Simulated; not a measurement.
**UCAM-B3LYP/STO-3G run of [S2]−**

Aim: the energy change on altering one bond length of [S2]− at UCAM-B3LYP/STO-3G, from 2 runs. 

The calculation is run with an electronic-structure code.

31 further runs of the same task are left out: 28 that didn't finish, 3 set aside as unsound or not needed.

## Step 1: The molecule

[S2]−: 2 atoms, total charge -1, spin state doublet. Geometry: relaxed at GFN2-xTB.

Bond lengths: S1–S2 1.977 Å.

## Step 2: The energy at UCAM-B3LYP/STO-3G

Input file molecule.yaml:

```yaml
crystal:
  periodic: [false, false, false]
  atoms:
    - symbol: S
      position_ang: [0.678550, -0.576410, -0.430000]
    - symbol: S
      position_ang: [-0.678550, 0.576410, 0.430000]
basis:
  gaussian: {orbitals: STO-3G}
total_charge: -1
magnetization: {spin_polarized: true, initial_magnetization: 1}
hamiltonian: {xc: {name: CAM-B3LYP}}
accuracy: high
```

Launch:

```bash
$ dft run molecule.yaml --threads 1 --pin off --max-ram 2610MiB --events-out events.jsonl --progress --plain --runs-dir runs
```

Standard output:

```text
Warning: RAYON_NUM_THREADS=1 ignored (pool sized by the plan → 1); use --threads N
Functional definition: CAM-B3LYP
  name "CAM-B3LYP"
  parameter alpha = 0.19
  parameter beta = 0.46
  parameter omega = 0.33/bohr
  parameter ac = 0.81
  exchange = (1 - alpha - beta)*b88_x + beta*b88_x_sr(omega) + alpha*exact_x + beta*exact_x_lr(omega)
  correlation = (1 - ac)*vwn5_c + ac*lyp_c
297 factors; integrals over basis functions are off by at most 9.5e-9 eV
106 factors; integrals over basis functions are off by at most 1.5e-9 eV
mean field evaluation 1: about -21424.4278 eV, gradient 3.4e0 eV
mean field evaluation 2: about -21424.5498 eV, gradient 1.6e-1 eV
mean field evaluation 4: about -21424.5508 eV, gradient 1.9e-1 eV
mean field evaluation 8: about -21424.5512 eV, gradient 2.7e-4 eV
mean field -21424.55117325 eV, -787.3377335347 hartree, gradient 2.7e-8 eV, S^2 0.750175; 0 other end points of the search recorded, 0 dependent functions left out
reference -21424.55118383 eV, -787.3377339233 hartree; 17, 16 occupied and 1, 2 virtual orbitals, 297 factors
Total energy: -21424.55118383 eV, -787.3377339233 hartree
```

It took 1.3 s on 1 thread of Arm Neoverse V1, shared host; peak memory 0.11 GiB.

## Step 3: The distorted shape at the same level

Input file run.yaml:

```yaml
crystal:
  periodic: [false, false, false]
  atoms:
    - {symbol: S, position_ang: [1.017815, -0.864607, -0.644994]}
    - {symbol: S, position_ang: [-0.678550, 0.576410, 0.430000]}
basis:
  gaussian:
    orbitals: STO-3G
total_charge: -1
magnetization:
  spin_polarized: true
  initial_magnetization: 1
hamiltonian:
  xc: {name: CAM-B3LYP}
accuracy: high
```

Launch:

```bash
$ dft run run.yaml --threads 1 --pin off --max-ram 2610MiB --events-out events.jsonl --progress --plain --runs-dir runs
```

Standard output:

```text
Warning: RAYON_NUM_THREADS=1 ignored (pool sized by the plan → 1); use --threads N
[... 8 set-up lines as earlier in the session ...]
287 factors; integrals over basis functions are off by at most 8.3e-9 eV
114 factors; integrals over basis functions are off by at most 5.6e-10 eV
mean field evaluation 1: about -21422.7289 eV, gradient 1.4e0 eV
mean field evaluation 2: about -21422.7531 eV, gradient 6.5e-2 eV
mean field evaluation 4: about -21422.7379 eV, gradient 1.6e-2 eV
mean field evaluation 8: about -21422.7379 eV, gradient 6.7e-5 eV
mean field evaluation 16: about -21422.7026 eV, gradient 1.0e0 eV
mean field -21422.73790576 eV, -787.2710971835 hartree, gradient 3.4e-10 eV, S^2 0.750107; 3 other end points of the search recorded, 0 dependent functions left out
reference -21422.73791682 eV, -787.2710975899 hartree; 17, 16 occupied and 1, 2 virtual orbitals, 287 factors
Total energy: -21422.73791682 eV, -787.2710975899 hartree
```

Wall time 1.4 s (1 thread of Arm Neoverse V1, shared host); peak memory 0.11 GiB.

## Step 4: Outcome

At UCAM-B3LYP/STO-3G:

```
                                                         quantity          value
                                        first shape: total energy  -787.33773 Eh
                                                first shape: ⟨S²⟩          0.750
                                    distorted shape: total energy  -787.27110 Eh
                                            distorted shape: ⟨S²⟩          0.750
energy change with the S1–S2 bond stretched from 1.977 to 2.472 Å       1.813 eV
```

With the S1–S2 bond stretched from 1.977 to 2.472 Å the energy rises by 1.81 eV (175 kJ/mol). The first shape isn't relaxed at this level, so the change isn't measured from a minimum. The minimal basis adds a large error of its own.
